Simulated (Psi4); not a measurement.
# CH5NSi (SMILES C[Si]N), step by step, part 3 of 3

Psi4 1.11. Earlier steps stand in the parts before.

### Step 6. The doublet anion: a geometry optimisation at UCAM-B3LYP/def2-SVPD (density fitting) (run 5)

ch5nsi.xyz

```xyz
8
CH5NSi
C     -0.661354     0.825128    -0.559107
Si     0.959991     0.661503     0.440088
N      0.940546    -1.047321     0.678713
H     -1.036342    -0.114821    -0.992444
H     -0.557327     1.564405    -1.367941
H     -1.443894     1.221777     0.110924
H      1.660150    -1.522153     1.208686
H      0.239405    -1.689620     0.324774
```

calc.py

```python
import psi4

psi4.set_memory(1600000000)
psi4.set_num_threads(1)
psi4.core.set_output_file('psi4.out', False)

with open('ch5nsi.xyz') as f:
    atoms = ''.join(f.readlines()[2:])
geom = psi4.geometry('-1 2\n' + atoms + 'symmetry c1')

psi4.set_options({
    'basis': 'def2-SVPD',
    'reference': 'uks',
    'geom_maxiter': 50,
})

result = psi4.optimize('cam-b3lyp', molecule=geom)
print('E =', round(result, 9))
print(geom.to_string(dtype='xyz', units='Angstrom'))
```

Started as:

```console
$ python calc.py
```

psi4.out:

```text
gradient() will perform analytic gradient computation.

   => Loading Basis Set <=

    Name: DEF2-SVPD
    Role: ORBITAL
    Keyword: BASIS

         ---------------------------------------------------------
                                   SCF
                              UKS Reference
                        1 Threads,   1525 MiB Core
         ---------------------------------------------------------

  ==> Geometry <==

    Molecular point group: c1
    Full point group: C1

    Geometry (in Angstrom), charge = -1, multiplicity = 2:

       Center              X                  Y                   Z               Mass
    ------------   -----------------  -----------------  -----------------  -----------------
         C           -1.185675084175     0.601505530739    -0.802849856404    12.000000000000
         SI           0.435669915825     0.437880530739     0.196345143596    27.976926534650
         N            0.416224915825    -1.270943469261     0.434970143596    14.003074004430
[... 4 lines of this table left out ...]
         H           -0.284916084175    -1.913242469261     0.081031143596     1.007825032230

  Running in c1 symmetry.

  Rotational constants: A =      0.64818  B =      0.24908  C =      0.18613 [cm^-1]
  Rotational constants: A =  19431.88253  B =   7467.37126  C =   5580.13396 [MHz]
  Nuclear repulsion =   99.733557300027925

  Charge       = -1
  Multiplicity = 2
  Electrons    = 33
  Nalpha       = 17
  Nbeta        = 16

  ==> Algorithm <==

  SCF Algorithm Type is DF.
  DIIS enabled.
  MOM disabled.
  Fractional occupation disabled.
  Guess Type is SAD.
  Energy threshold   = 1.00e-08
  Density threshold  = 1.00e-08
  Integral threshold = 1.00e-12

  ==> Primary Basis <==

  Basis Set: DEF2-SVPD
    Blend: DEF2-SVPD
    Number of shells: 46
    Number of basis functions: 104
    Number of Cartesian functions: 110
    Spherical Harmonics?: true
    Max angular momentum: 2

  ==> DFT Potential <==

   => LibXC <=

    Version 7.1.2

   => Composite Functional: CAM-B3LYP <=

    CAM-B3LYP Hyb-GGA Exchange-Correlation Functional

    Deriv               =              1
    GGA                 =           TRUE
    Meta                =          FALSE

    Exchange Hybrid     =           TRUE
    MP2 Hybrid          =          FALSE

   => Exchange Functionals <=

    0.3500         Becke 88 [omega = 0.3300]
    0.4600   Short-range recipe for B88 functional - erf [omega = 0.3300]

   => Exact (HF) Exchange <=

    0.4600            HF,LR [omega = 0.3300]
    0.1900               HF

   => Correlation Functionals <=

    0.1900   Vosko, Wilk & Nusair (VWN5)
    0.8100   Lee, Yang & Parr

   => LibXC Density Thresholds  <==

    XC_HYB_GGA_XC_CAM_B3LYP:  1.00E-14

   => Molecular Quadrature <=

    Radial Scheme          =       TREUTLER
    Pruning Scheme         =           NONE
    Nuclear Scheme         =       TREUTLER

    Blocking Scheme        =         OCTREE
    BS radius alpha        =              1
    Pruning alpha          =              1
    Radial Points          =             75
    Spherical Points       =            302
    Total Points           =         174003
    Total Blocks           =           1344
    Max Points             =            256
    Max Functions          =            104
    Weights Tolerance      =       1.00E-15

   => Loading Basis Set <=

    Name: (DEF2-SVPD AUX)
    Role: JKFIT
    Keyword: DF_BASIS_SCF

  ==> Integral Setup <==

  DFHelper Memory: AOs need 0.093 GiB; user supplied 0.656 GiB.
  SCF_SUBTYPE=INCORE selected. In-core MEM_DF algorithm will be used.
  Using in-core AOs.

  ==> MemDFJK: Density-Fitted J/K Matrices <==

    J tasked:                   Yes
    K tasked:                   Yes
    wK tasked:                  Yes
    Omega:                3.300E-01
    Memory [MiB]:               671
    Algorithm:                 Core
    Schwarz Cutoff:           1E-12
    Mask sparsity (%):       0.1664
    Fitting Condition:        1E-10

   => Auxiliary Basis Set <=

  Basis Set: (DEF2-SVPD AUX)
    Blend: DEF2-UNIVERSAL-JKFIT
    Number of shells: 118
    Number of basis functions: 370
    Number of Cartesian functions: 437
    Spherical Harmonics?: true
    Max angular momentum: 4

  Cached 100.0% of DFT collocation blocks in 0.462 [GiB].

  Minimum eigenvalue in the overlap matrix is 3.7263497386E-04.
  Reciprocal condition number of the overlap matrix is 4.4653006623E-05.
    Using symmetric orthogonalization.

  ==> Pre-Iterations <==

  SCF Guess: Superposition of Atomic Densities via on-the-fly atomic UHF (no occupation information).

   -------------------------
    Irrep   Nso     Nmo
   -------------------------
     A        104     104
   -------------------------
    Total     104     104
   -------------------------

  ==> Iterations <==

                           Total Energy        Delta E     RMS |[F,P]|

[... 3 lines left out ...]
   @DF-UKS iter   3:  -385.12272861446422   -6.14234e-01   9.09833e-04 DIIS/ADIIS
[... 10 lines left out ...]
   @DF-UKS iter  14:  -385.12761515592962   -1.94973e-10   1.42266e-08 DIIS
[... 66 lines left out ...]
    One-Electron Energy =                -734.7734191642093720
[... 155 lines left out ...]
	Measures of convergence in internal coordinates in au.
[... 147 lines left out ...]
   @DF-UKS iter   6:  -385.13403472404633   -4.20844e-06   4.19087e-06 DIIS
[... 18 lines left out ...]
   @S^2 Observed:                7.588563086E-01
[... 20 lines left out ...]
    Total Energy =                       -385.1340364304269883
[... 235 lines left out ...]
   @DF-UKS iter   0:  -385.09633130088179   -3.85096e+02   2.71838e-03
[... 10 lines left out ...]
   @DF-UKS iter  11:  -385.13595469768671   -2.26277e-09   8.58440e-08 DIIS
[... 25 lines left out ...]
  @DF-UKS Final Energy:  -385.13595469841670
[... 78 lines left out ...]
    Weights Tolerance      =       1.00E-15
[... 164 lines left out ...]
   @DF-UKS iter   4:  -385.13637223481783   -9.38986e-05   4.32923e-05 DIIS
[... 10 lines left out ...]
  Energy and wave function converged.
[... 28 lines left out ...]
    DFT Exchange-Correlation Energy =     -26.1612561331570639
[... 128 lines left out ...]
	  Convergence Criteria     1.00e-06 *    3.00e-04 *             o    1.20e-03 *             o
[... 105 lines left out ...]
   @DF-UKS iter   8:  -385.13648480323462   -8.78396e-09   1.27000e-07 DIIS
[... 25 lines left out ...]
  @DF-UKS Final Energy:  -385.13648480519004
[... 78 lines left out ...]
    Weights Tolerance      =       1.00E-15
[... 170 lines left out ...]
   @DF-UKS iter   4:  -385.13684903884899   -5.85038e-05   2.44531e-05 DIIS
[... 18 lines left out ...]
   @Spin Contamination Metric:   8.553829411E-03
[... 20 lines left out ...]
    Empirical Dispersion Energy =           0.0000000000000000
[... 197 lines left out ...]
    Weights Tolerance      =       1.00E-15
[... 48 lines left out ...]
   @DF-UKS iter   9:  -385.13496021103475   -1.76079e-07   5.30437e-07 DIIS
[... 19 lines left out ...]
    Final Occupation by Irrep:
[... 42 lines left out ...]
 Dipole Z            :          1.0971497           -1.3268508           -0.2297011
[... 200 lines left out ...]
   @DF-UKS iter   3:  -385.13707213030625   -4.20531e-03   6.11854e-05 DIIS
[... 10 lines left out ...]
  Energy and wave function converged.
[... 28 lines left out ...]
    DFT Exchange-Correlation Energy =     -26.1647118957460663
[... 128 lines left out ...]
	  Convergence Criteria     1.00e-06 *    3.00e-04 *             o    1.20e-03 *             o
[... 111 lines left out ...]
   @DF-UKS iter   8:  -385.13701717147575   -9.54698e-07   1.39517e-06 DIIS
[... 18 lines left out ...]
   @S   Observed:                5.000000000E-01
[... 43 lines left out ...]
 Dipole Y            :          0.5777280           -1.5424797           -0.9647517
[... 194 lines left out ...]
   @DF-UKS iter   2:  -385.13693168456103   -6.62649e-05   3.32351e-04 DIIS/ADIIS
[... 10 lines left out ...]
  Energy and wave function converged.
[... 28 lines left out ...]
    DFT Exchange-Correlation Energy =     -26.1616965798734391
[... 128 lines left out ...]
	  Convergence Criteria     1.00e-06 *    3.00e-04 *             o    1.20e-03 *             o
[... 111 lines left out ...]
   @DF-UKS iter   8:  -385.13772721621484   -2.49789e-08   3.86957e-07 DIIS
[... 19 lines left out ...]
    Final Occupation by Irrep:
[... 42 lines left out ...]
 Dipole Z            :          1.0646328           -1.1940426           -0.1294098
[... 194 lines left out ...]
   @DF-UKS iter   3:  -385.13777115327446   -5.76036e-06   1.42079e-05 DIIS
[... 18 lines left out ...]
   @S^2 Expected:                7.500000000E-01
[... 20 lines left out ...]
    VV10 Nonlocal Energy =                  0.0000000000000000
[... 228 lines left out ...]
                           Total Energy        Delta E     RMS |[F,P]|
[... 11 lines left out ...]
   @DF-UKS iter  10:  -385.13779905044413   -1.52568e-10   1.83006e-08 DIIS
[... 28 lines left out ...]
    One-Electron Energy =                -728.3567190095639035
[... 123 lines left out ...]
	Measures of convergence in internal coordinates in au.
[... 104 lines left out ...]
   @DF-UKS iter   6:  -385.13779921092367   -1.10123e-07   6.04976e-07 DIIS
[... 18 lines left out ...]
   @S   Observed:                5.000000000E-01
[... 39 lines left out ...]
    Final Occupation by Irrep:
              A
    DOCC [    16 ]
    SOCC [     1 ]
    NA   [    17 ]
    NB   [    16 ]

  @DF-UKS Final Energy:  -385.13779924493258

   => Energetics <=

    Nuclear Repulsion Energy =             96.5045590297942795
    One-Electron Energy =                -728.3216027557909911
    Two-Electron Energy =                 272.8387870238105393
    DFT Exchange-Correlation Energy =     -26.1595425427464896
    Empirical Dispersion Energy =           0.0000000000000000
    VV10 Nonlocal Energy =                  0.0000000000000000
    Total Energy =                       -385.1377992449325802

  UHF NO Occupations:
  HONO-2 :   15  A 1.9998071
  HONO-1 :   16  A 1.9960831
  HONO-0 :   17  A 1.0000000
  LUNO+0 :   18  A 0.0039169
  LUNO+1 :   19  A 0.0001929
  LUNO+2 :   20  A 0.0000851
  LUNO+3 :   21  A 0.0000388

Computation Completed

Properties will be evaluated at   0.000000,   0.000000,   0.000000 [a0]

Properties computed using the SCF density matrix

 Multipole Moments:

 ------------------------------------------------------------------------------------
     Multipole            Electronic (a.u.)      Nuclear  (a.u.)        Total (a.u.)
 ------------------------------------------------------------------------------------

 L = 1.  Multiply by 2.5417464519 to convert [e a0] to [Debye]
 Dipole X            :          3.1721766           -3.9359865           -0.7638099
 Dipole Y            :          0.5353326           -1.4356086           -0.9002760
 Dipole Z            :          1.0238819           -1.1504768           -0.1265949
 Magnitude           :                                                    1.1874042

 ------------------------------------------------------------------------------------

	total time  =         17 seconds =       0.28 minutes

         ------------------------------------------------------------
                                   SCF GRAD
         ------------------------------------------------------------

  ==> Geometry <==

    Molecular point group: c1
    Full point group: C1

    Geometry (in Angstrom), charge = -1, multiplicity = 2:

       Center              X                  Y                   Z               Mass
    ------------   -----------------  -----------------  -----------------  -----------------
         C           -1.236638460547     0.632137227652    -0.737023025431    12.000000000000
         SI           0.585628610245     0.392809980641    -0.040213272143    27.976926534650
         N            0.192819973106    -1.215369750489     0.800017035765    14.003074004430
[... 4 lines of this table left out ...]
         H           -0.362663970254    -1.879745282474     0.262589770709     1.007825032230

  Nuclear repulsion =   96.504559029794279

   => Molecular Quadrature <=

    Radial Scheme          =       TREUTLER
    Pruning Scheme         =           NONE
    Nuclear Scheme         =       TREUTLER

    Blocking Scheme        =         OCTREE
    BS radius alpha        =              1
    Pruning alpha          =              1
    Radial Points          =             75
    Spherical Points       =            302
    Total Points           =         174223
    Total Blocks           =           1352
    Max Points             =            256
    Max Functions          =            104
    Weights Tolerance      =       1.00E-15

  -Total Gradient:
     Atom            X                  Y                   Z
    ------   -----------------  -----------------  -----------------
       1        0.000036080534     0.000022915557     0.000083299796
       2       -0.000059126848    -0.000194930040    -0.000063479396
       3       -0.000063489504     0.000339239238     0.000195551230
[... 4 lines of this table left out ...]
       8        0.000222597837    -0.000059449322    -0.000024083688

	total time  =          4 seconds =       0.07 minutes

    			-----------------------------------------

    			 OPTKING 3.0: for geometry optimizations

    			        with contributions from

    			-----------------------------------------

	                            ===> Fragment 1 <==

	 Z (Atomic Numbers)          Masses                          Geom
	       6.000000            12.000000         -2.33690801  1.19456623 -1.39277167
	      14.000000            27.976927          1.10667768  0.74230328 -0.07599207
	       7.000000            14.003074          0.36437694 -2.29671597  1.51181309
[... 4 lines of this table left out ...]
	       1.000000             1.007825         -0.68533558 -3.55220377  0.49622275

	 - Coordinate -           - BOHR/RAD -       - ANG/DEG -
	 R(1,2)           =         3.714395           1.965573
	 R(1,4)           =         2.094463           1.108342
	 R(1,5)           =         2.084570           1.103107
[... 18 lines of this table left out ...]
	 D(3,2,1,6)       =         1.059213          60.688451

	        --- Internal Coordinate Step in ANG or DEG, aJ/ANG or AJ/DEG ---
	-------------------------------------------------------------------------------
	           Coordinate      Previous         Force          Change          New
	           ----------      --------        ------          ------        ------
	               R(1,2)       1.96557        0.00052        0.00009       1.96566
	               R(1,4)       1.10834       -0.00002       -0.00001       1.10833
	               R(1,5)       1.10311        0.00003       -0.00002       1.10309
[... 18 lines of this table left out ...]
	           D(3,2,1,6)      60.68845        0.00000       -0.00486      60.68359
	-------------------------------------------------------------------------------

	                                 ==> Convergence Check <==

	Measures of convergence in internal coordinates in au.

	Criteria marked as inactive (o), active & met (*), and active & unmet ( ).

	----------------------------------------------------------------------------------------------
	   Step    Total Energy     Delta E     Max Force     RMS Force      Max Disp      RMS Disp
	----------------------------------------------------------------------------------------------
	  Convergence Criteria     1.00e-06 *    3.00e-04 *             o    1.20e-03 *             o
	----------------------------------------------------------------------------------------------
	    14    -385.13779924   -1.94e-07 *    2.44e-04 *    1.09e-04 o    1.49e-02      4.16e-03 o  ~
	----------------------------------------------------------------------------------------------

Next Geometry in Ang
	Fragment 1 (Ang)

	    C  -1.2362523781   0.6319390339  -0.7375686103
	   Si   0.5864348420   0.3947694126  -0.0408679716
	    N   0.1965258017  -1.2155177473   0.7956598723
[... 4 lines of this table left out ...]
	    H  -0.3686034836  -1.8788161432   0.2673587430

    Final optimized geometry and variables:
    Molecular point group: c1
    Full point group: C1

    Geometry (in Angstrom), charge = -1, multiplicity = 2:

    C           -1.236638460547     0.632137227652    -0.737023025431
    SI           0.585628610245     0.392809980641    -0.040213272143
    N            0.192819973106    -1.215369750489     0.800017035765
[... 4 lines of this table left out ...]
    H           -0.362663970254    -1.879745282474     0.262589770709

[set-up sections that repeat, and orbital energies of the middle runs, are left out above]
```

It took 5.8 min on 1 thread of AMD EPYC 7R43 (Zen 3), shared host; peak memory 0.84 GiB.

Step by step:

| step | energy from the first frame kept (eV) | largest force (eV/Å) |
| --- | --- | --- |
| 0 | 0.0000 | 2.6298 |
| 1 | -0.1747 | 0.7645 |
| 2 | -0.2269 | 0.1551 |
| 3 | -0.2395 | 0.0967 |
| 4 | -0.2414 | 0.0599 |
| 5 | -0.2519 | 0.3346 |
| 6 | -0.1999 | 0.7195 |
| 7 | -0.2586 | 0.3863 |
| 8 | -0.2558 | 0.1587 |
| 9 | -0.2685 | 0.1222 |
| 10 | -0.2752 | 0.1191 |
| 11 | -0.2764 | 0.1010 |
| 12 | -0.2771 | 0.0221 |
| 13 | -0.2771 | 0.0204 |

After the run. Bond lengths: C1–Si2 1.966 Å, Si2–N3 1.856 Å, C1–H4 1.108 Å, C1–H5 1.103 Å, C1–H6 1.107 Å, N3–H7 1.015 Å, N3–H8 1.019 Å. Angles: C1–Si2–N3 94.0°, Si2–C1–H4 112.4°, Si2–C1–H5 111.1°, Si2–C1–H6 111.7°, Si2–N3–H7 114.7°, Si2–N3–H8 116.2°, H4–C1–H5 106.9°, H4–C1–H6 106.8°, H5–C1–H6 107.6°, H7–N3–H8 107.6°.

### Step 7. Outcome

This closing draws on all 3 parts.

```
                                                               quantity          value
                    run 1, CAM-B3LYP/def2-SVPD: total energy at the end  -385.15588 Eh
                              run 1, CAM-B3LYP/def2-SVPD: dipole moment         1.87 D
                                run 1, CAM-B3LYP/def2-SVPD: HOMO energy       -7.39 eV
                                run 1, CAM-B3LYP/def2-SVPD: LUMO energy       -0.01 eV
                              run 1, CAM-B3LYP/def2-SVPD: HOMO–LUMO gap        7.37 eV
                                    doublet cation, run 2: total energy  -384.84819 Eh
              doublet cation, run 2: HOMO energy (highest over α and β)      -15.49 eV
               doublet cation, run 2: LUMO energy (lowest over α and β)       -9.39 eV
                                            doublet cation, run 2: ⟨S²⟩          0.756
                         doublet cation, run 3: total energy at the end  -384.86528 Eh
              doublet cation, run 3: HOMO energy (highest over α and β)      -14.54 eV
               doublet cation, run 3: LUMO energy (lowest over α and β)       -8.34 eV
                                            doublet cation, run 3: ⟨S²⟩          0.753
                                     doublet anion, run 4: total energy  -385.12762 Eh
               doublet anion, run 4: HOMO energy (highest over α and β)        1.54 eV
                doublet anion, run 4: LUMO energy (lowest over α and β)        5.51 eV
                                             doublet anion, run 4: ⟨S²⟩          0.759
                          doublet anion, run 5: total energy at the end  -385.13780 Eh
               doublet anion, run 5: HOMO energy (highest over α and β)        0.89 eV
                doublet anion, run 5: LUMO energy (lowest over α and β)        5.56 eV
                                             doublet anion, run 5: ⟨S²⟩          0.759
 adiabatic electron affinity (to the doublet anion, no zero-point term)      -0.492 eV
adiabatic ionisation energy (to the doublet cation, no zero-point term)       7.908 eV
```

**Reading.** The adiabatic electron affinity (to the doublet anion, no zero-point term) is −0.49 eV (−11.3 kcal/mol). A negative value puts this state of the anion above the relaxed parent: the electron is not bound at this level, and such a value depends on the basis. The adiabatic ionisation energy (to the doublet cation, no zero-point term) is 7.91 eV (763 kJ/mol). The optimisation (run 1, CAM-B3LYP/def2-SVPD) took 5 steps and changed the energy by -0.008 eV. The optimisation (doublet cation, run 3) took 12 steps and changed the energy by -0.465 eV. The HOMO (doublet anion, run 4) lies at positive energy, 1.54 eV; only total energies tell whether the electron is bound.
